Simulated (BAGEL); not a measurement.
# CH5Si (SMILES C[SiH2]): ROHF/6-31G(d) (density fitting with qzvpp-jkfit, spherical functions)

Aim: the vertical doublet–quartet gap of CH5Si at ROHF/6-31G* (density fitting with qzvpp-jkfit, spherical functions), from 2 runs. 

The results are computed with BAGEL 1.2.2.

2 further runs of the same task are left out: 2 set aside as unsound or not needed.

### 1 The structure to begin with

CH5Si: 7 atoms, total charge 0, spin state doublet. SMILES: `C[SiH2]`. The coordinates come from a PBE0-D4/def2-TZVP relaxation.

Bond lengths: C1–Si2 1.875 Å, C1–H3 1.094 Å, C1–H4 1.092 Å, C1–H5 1.092 Å, Si2–H6 1.491 Å, Si2–H7 1.490 Å. Angles: C1–Si2–H6 111.8°, C1–Si2–H7 111.8°, Si2–C1–H3 110.5°, Si2–C1–H4 110.8°, Si2–C1–H5 110.8°, H6–Si2–H7 109.5°, H3–C1–H4 108.1°, H3–C1–H5 108.2°, H4–C1–H5 108.3°.

### 2 A single-point energy at ROHF/6-31G(d) (density fitting with qzvpp-jkfit, spherical functions)

job.json

```json
{ "bagel": [

{
  "title": "molecule",
  "basis": "6-31gs.json",
  "df_basis": "qzvpp-jkfit",
  "angstrom": "true",
  "geometry": [
    { "atom": "C", "xyz": [      -0.122600,      -0.803200,       0.095200 ] },
    { "atom": "Si", "xyz": [       0.176200,       1.034800,       0.314000 ] },
    { "atom": "H", "xyz": [      -0.204800,      -1.054900,      -0.966600 ] },
    { "atom": "H", "xyz": [       0.699200,      -1.383300,       0.519500 ] },
    { "atom": "H", "xyz": [      -1.047100,      -1.107700,       0.589500 ] },
    { "atom": "H", "xyz": [      -0.951500,       1.846400,      -0.225700 ] },
    { "atom": "H", "xyz": [       1.450600,       1.468000,      -0.326000 ] }
  ]
},

{
  "title": "rohf",
  "nopen": 1
},

{
  "title": "print",
  "file": "orbitals.molden",
  "orbitals": "true"
}

]}
```

The basis set 6-31G* is read from a file made from the Basis Set Exchange's data (not shown).

Run with:

```
$ BAGEL_NUM_THREADS=1 BAGEL job.json > job.out
```

The log of the run:

```text
* using 1 threads per process

  ===============================================================
  ===============================================================

  *** Geometry ***

  { "atom" : "C", "xyz" : [     -0.231680,     -1.517828,      0.179902 ] },
  { "atom" : "Si", "xyz" : [      0.332970,      1.955489,      0.593374 ] },
  { "atom" : "H", "xyz" : [     -0.387016,     -1.993472,     -1.826609 ] },
  { "atom" : "H", "xyz" : [      1.321297,     -2.614058,      0.981713 ] },
  { "atom" : "H", "xyz" : [     -1.978732,     -2.093250,      1.113994 ] },
  { "atom" : "H", "xyz" : [     -1.798074,      3.489190,     -0.426511 ] },
  { "atom" : "H", "xyz" : [      2.741237,      2.774118,     -0.616051 ] },

  Number of auxiliary basis functions:      293

  Since a DF basis is specified, we compute 2- and 3-index integrals:
    o Being stored without compression. Storage requirement is 0.004 GB

  Number of basis functions:       42
  Number of electrons      :       25

    * METHOD: MOLECULE                             0.06

  *** Open-shell HF ***

  === Nuclear Repulsion ===
    55.6830771174

      * DIIS with orbital gradients will be used.

  === ROHF iteration (6-31gs.json) ===
      0       -329.58506384          0.03609848           0.02
      1       -329.63903912          0.01371111           0.02
      2       -329.64700612          0.00607121           0.02
      3       -329.64873975          0.00141852           0.02
      4       -329.64895283          0.00027785           0.02
      5       -329.64900880          0.00005913           0.02
      6       -329.64902303          0.00001612           0.02
      7       -329.64902544          0.00000527           0.02
      8       -329.64902602          0.00000078           0.02
      9       -329.64902625          0.00000019           0.02
     10       -329.64902628          0.00000007           0.02
     11       -329.64902629          0.00000002           0.02
     12       -329.64902629          0.00000000           0.02
    * SCF iteration converged.

    * S^2 (ROHF) is 0.7500

    * Permanent dipole moment:
           (    0.044351,     0.288775,    -0.023374) a.u.

    * METHOD: ROHF                                 0.29

    * METHOD: PRINT                                0.00

  ===============================================================
```

It took 0.5 s on 1 thread of Arm Neoverse V2, shared host.

### 3 The quartet

input.json

```json
{ "bagel" : [

{
  "title" : "molecule",
  "basis" : "6-31gs.json",
  "df_basis" : "qzvpp-jkfit",
  "angstrom" : true,
  "geometry" : [
    { "atom" : "C", "xyz" : [   -0.122600,   -0.803200,    0.095200 ] },
    { "atom" : "Si", "xyz" : [    0.176200,    1.034800,    0.314000 ] },
    { "atom" : "H", "xyz" : [   -0.204800,   -1.054900,   -0.966600 ] },
    { "atom" : "H", "xyz" : [    0.699200,   -1.383300,    0.519500 ] },
    { "atom" : "H", "xyz" : [   -1.047100,   -1.107700,    0.589500 ] },
    { "atom" : "H", "xyz" : [   -0.951500,    1.846400,   -0.225700 ] },
    { "atom" : "H", "xyz" : [    1.450600,    1.468000,   -0.326000 ] }
  ]
},
{
  "title" : "rohf",
  "nopen" : 3
},
{
  "title" : "print",
  "file" : "orbitals.molden",
  "orbitals" : true
}

]}
```

The basis set 6-31G* is read from a file made from the Basis Set Exchange's data (not shown).

Run with:

```
$ BAGEL_NUM_THREADS=1 BAGEL input.json > input.out
```

The log of the run:

```text
* using 1 threads per process

  ===============================================================
  ===============================================================

  *** Geometry ***

  { "atom" : "C", "xyz" : [     -0.231680,     -1.517828,      0.179902 ] },
  { "atom" : "Si", "xyz" : [      0.332970,      1.955489,      0.593374 ] },
  { "atom" : "H", "xyz" : [     -0.387016,     -1.993472,     -1.826609 ] },
  { "atom" : "H", "xyz" : [      1.321297,     -2.614058,      0.981713 ] },
  { "atom" : "H", "xyz" : [     -1.978732,     -2.093250,      1.113994 ] },
  { "atom" : "H", "xyz" : [     -1.798074,      3.489190,     -0.426511 ] },
  { "atom" : "H", "xyz" : [      2.741237,      2.774118,     -0.616051 ] },

  Number of auxiliary basis functions:      293

  Since a DF basis is specified, we compute 2- and 3-index integrals:
    o Being stored without compression. Storage requirement is 0.004 GB

  Number of basis functions:       42
  Number of electrons      :       25

    * METHOD: MOLECULE                             0.06

  *** Open-shell HF ***

  === Nuclear Repulsion ===
    55.6830771174

      * DIIS with orbital gradients will be used.

  === ROHF iteration (6-31gs.json) ===
      0       -329.15970580          0.04072712           0.02
      1       -329.25502689          0.02573130           0.02
      2       -329.28545073          0.01295451           0.02
      3       -329.29752442          0.00375006           0.02
      4       -329.30351495          0.00177360           0.02
      5       -329.30603373          0.00098149           0.02
      6       -329.30728671          0.00064036           0.02
      7       -329.30833515          0.00049208           0.02
      8       -329.30878836          0.00036117           0.02
      9       -329.30904025          0.00019698           0.02
     10       -329.30912498          0.00012748           0.02
     11       -329.30916364          0.00012016           0.02
     12       -329.30916980          0.00010696           0.02
     13       -329.30917004          0.00009622           0.02
     14       -329.30916043          0.00005426           0.02
     15       -329.30916309          0.00002746           0.02
     16       -329.30916395          0.00001312           0.02
     17       -329.30916432          0.00000772           0.02
     18       -329.30916422          0.00000564           0.02
     19       -329.30916451          0.00000367           0.02
     20       -329.30916432          0.00000236           0.02
     21       -329.30916411          0.00000171           0.02
     22       -329.30916376          0.00000156           0.02
     23       -329.30916358          0.00000147           0.02
     24       -329.30916367          0.00000144           0.02
     25       -329.30916366          0.00000148           0.02
     26       -329.30916368          0.00000136           0.02
     27       -329.30916367          0.00000125           0.02
     28       -329.30916373          0.00000113           0.02
     29       -329.30916378          0.00000099           0.02
     30       -329.30916380          0.00000089           0.02
     31       -329.30916369          0.00000085           0.02
     32       -329.30916371          0.00000081           0.02
     33       -329.30916366          0.00000077           0.02
     34       -329.30916361          0.00000062           0.02
     35       -329.30916355          0.00000035           0.02
     36       -329.30916361          0.00000020           0.02
     37       -329.30916367          0.00000014           0.02
     38       -329.30916367          0.00000013           0.02
     39       -329.30916368          0.00000012           0.02
     40       -329.30916367          0.00000011           0.02
     41       -329.30916366          0.00000011           0.02
     42       -329.30916366          0.00000011           0.02
     43       -329.30916366          0.00000012           0.02
     44       -329.30916366          0.00000011           0.02
     45       -329.30916366          0.00000010           0.02
     46       -329.30916366          0.00000010           0.02
     47       -329.30916367          0.00000010           0.02
     48       -329.30916367          0.00000010           0.02
     49       -329.30916366          0.00000010           0.02
     50       -329.30916366          0.00000010           0.02
     51       -329.30916365          0.00000010           0.02
     52       -329.30916366          0.00000010           0.02
     53       -329.30916366          0.00000010           0.02
     54       -329.30916367          0.00000010           0.02
     55       -329.30916366          0.00000009           0.02
     56       -329.30916366          0.00000008           0.02
     57       -329.30916366          0.00000007           0.02
     58       -329.30916365          0.00000006           0.02
     59       -329.30916366          0.00000005           0.02
     60       -329.30916366          0.00000005           0.02
     61       -329.30916366          0.00000006           0.02
     62       -329.30916366          0.00000005           0.02
     63       -329.30916366          0.00000005           0.02
     64       -329.30916366          0.00000005           0.02
     65       -329.30916366          0.00000005           0.02
     66       -329.30916366          0.00000005           0.02
     67       -329.30916366          0.00000005           0.02
     68       -329.30916366          0.00000005           0.02
     69       -329.30916366          0.00000004           0.02
     70       -329.30916366          0.00000003           0.02
     71       -329.30916366          0.00000002           0.02
     72       -329.30916366          0.00000002           0.02
     73       -329.30916366          0.00000001           0.02
     74       -329.30916366          0.00000001           0.02
    * SCF iteration converged.

    * S^2 (ROHF) is 3.7500

    * Permanent dipole moment:
           (    0.104593,     0.472494,     0.729953) a.u.

    * METHOD: ROHF                                 1.48

    * METHOD: PRINT                                0.00

  ===============================================================
```

Wall time 1.7 s (1 thread of Arm Neoverse V2, shared host).

### 4 Summary of results

Level: ROHF/6-31G* (density fitting with qzvpp-jkfit, spherical functions).

| quantity | value |
| --- | --- |
| doublet: total energy | -329.64903 Eh |
| doublet: dipole moment | 0.74 D |
| doublet: ⟨S²⟩ | 0.750 |
| quartet: total energy | -329.30916 Eh |
| quartet: dipole moment | 2.23 D |
| quartet: ⟨S²⟩ | 3.750 |
| vertical energy of the quartet above the doublet | 9.248 eV |

What this shows: At this shape the quartet lies 9.25 eV (213 kcal/mol) above the doublet.
